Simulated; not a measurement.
# CH2F2S: rigid scan of one bond angle

Wanted for CH2F2S: a rigid scan of one bond angle. SMILES: FC(F)S.

Program: an electronic-structure code, driven from Python. Level of theory: PBE/def2-SVP. These are calculated values, not measurements.

## (1) The structure

Bond lengths: F1–C2 1.403 Å, C2–F3 1.370 Å, C2–S4 1.745 Å, C2–H5 1.106 Å, S4–H6 1.371 Å. Angles: F1–C2–F3 106.9°, F1–C2–S4 112.0°, F1–C2–H5 108.3°, F3–C2–S4 110.7°, F3–C2–H5 108.4°, S4–C2–H5 110.4°, C2–S4–H6 96.3°.

The script holds or builds the structure itself.

## (2) The code

Contents of run_bend.py:

```python
'''Bending curve of CH2F2S.'''

import dft as az
from ase import Atoms


def main() -> None:
    atoms = Atoms(['F', 'C', 'F', 'S', 'H', 'H'], positions=[
        (1.0677, -0.6574, 1.2227),
        (0.3842, -0.2044, 0.0838),
        (-0.1786, -1.3043, -0.5074),
        (-0.8397, 0.9751, 0.4807),
        (1.1231, 0.228, -0.6157),
        (-1.5146, 0.8989, -0.7102),
    ])

    # start the scan from a relaxed geometry
    first = (
        az.Crystal.molecule_from_ase(atoms).calculation()
        .basis(gaussian='def2-SVP')
        .functional('PBE')
        .relax(force_tolerance=0.02, max_steps=80)
    )
    atoms.positions = first.run(threads=1).report['positions_ang']

    rows = []
    for angle in [90, 100, 110, 120, 135, 150, 165, 179]:
        bent = atoms.copy()
        bent.set_angle(1, 3, 5, angle, indices=[5])
        model = (
            az.Crystal.molecule_from_ase(bent).calculation()
            .basis(gaussian='def2-SVP')
            .functional('PBE')
        )
        rows.append((angle, model.run(threads=1).report['free_energy_ev']))
    floor = min(e for _, e in rows)
    for angle, e in rows:
        print(f'angle C1-S3-H5 = {angle:3d} deg   {1000 * (e - floor):9.1f} meV')


if __name__ == '__main__':
    main()
```

## (3) The calls as engine input

The package turns the script's settings into the engine's input (first run):

```yaml
crystal:
  periodic: [false, false, false]
  atoms:
    - { symbol: F, position_ang: [1.0677, -0.6574, 1.2227] }
    - { symbol: C, position_ang: [0.3842, -0.2044, 0.0838] }
    - { symbol: F, position_ang: [-0.1786, -1.3043, -0.5074] }
    - { symbol: S, position_ang: [-0.8397, 0.9751, 0.4807] }
    - { symbol: H, position_ang: [1.1231, 0.228, -0.6157] }
    - { symbol: H, position_ang: [-1.5146, 0.8989, -0.7102] }
basis:
  gaussian:
    orbitals: def2-SVP
hamiltonian:
  xc: pbe
relax:
  f_tol: 0.02
  max_steps: 80
```

## (4) The run

Run with:

```
> python run_bend.py
```

Log:

```text
angle C1-S3-H5 =  90 deg         0.0 meV
angle C1-S3-H5 = 100 deg        17.9 meV
angle C1-S3-H5 = 110 deg       170.9 meV
angle C1-S3-H5 = 120 deg       441.0 meV
angle C1-S3-H5 = 135 deg      1021.7 meV
angle C1-S3-H5 = 150 deg      1729.2 meV
angle C1-S3-H5 = 165 deg      2391.1 meV
angle C1-S3-H5 = 179 deg      2709.6 meV
```

Wall time 23 s (1 thread of Arm Neoverse V1, shared host); peak memory 0.21 GiB.

## (5) How the relaxation of run 0 went

Step by step:

| step | E - E(step 1) (eV) | largest force component (eV/Å) |
| --- | --- | --- |
| 1 | 0.0000 | 1.9898 |
| 2 | -0.1262 | 1.1585 |
| 3 | -0.1681 | 0.3676 |
| 4 | -0.1729 | 0.2846 |
| 5 | -0.1776 | 0.0978 |
| 6 | -0.1785 | 0.0584 |
| 7 | -0.1788 | 0.0085 |

Step 1 is the start.

Before: Bond lengths: F1–C2 1.403 Å, C2–F3 1.370 Å, C2–S4 1.745 Å, C2–H5 1.106 Å, S4–H6 1.371 Å. Angles: F1–C2–F3 106.9°, F1–C2–S4 112.0°, F1–C2–H5 108.3°, F3–C2–S4 110.7°, F3–C2–H5 108.4°, S4–C2–H5 110.4°, C2–S4–H6 96.3°.

After: Bond lengths: F1–C2 1.354 Å, C2–F3 1.359 Å, C2–S4 1.839 Å, C2–H5 1.114 Å, S4–H6 1.362 Å. Angles: F1–C2–F3 108.7°, F1–C2–S4 106.9°, F1–C2–H5 109.5°, F3–C2–S4 111.8°, F3–C2–H5 108.3°, S4–C2–H5 111.6°, C2–S4–H6 93.7°.

Run 0 is this relaxation; the runs after it count from 1.

## (6) The engine's runs

One row for each of the 8 runs:

```tsv
run	energy from run 1 (eV)	SCF cycles	CPU time (s)
1	0.0000	15	1.1
2	0.0179	15	1.2
3	0.1709	15	1.2
4	0.4410	16	1.2
5	1.0217	15	1.1
6	1.7292	15	1.1
7	2.3911	15	1.1
8	2.7096	15	1.1
```

## (7) Outcome

```
                   quantity                    value
              runs compared                        8
angle C1-S3-H5 (as printed)  179 deg      2709.6 meV
```

**Reading.** All 8 runs converged (15 to 16 cycles). Run 0: After 6 moves the largest shift is 0.212 Å, of atom 6 (H). The scan is rigid, and the energies are electronic, in a modest basis. The zero is the lowest point of the grid, which needn't be the minimum.
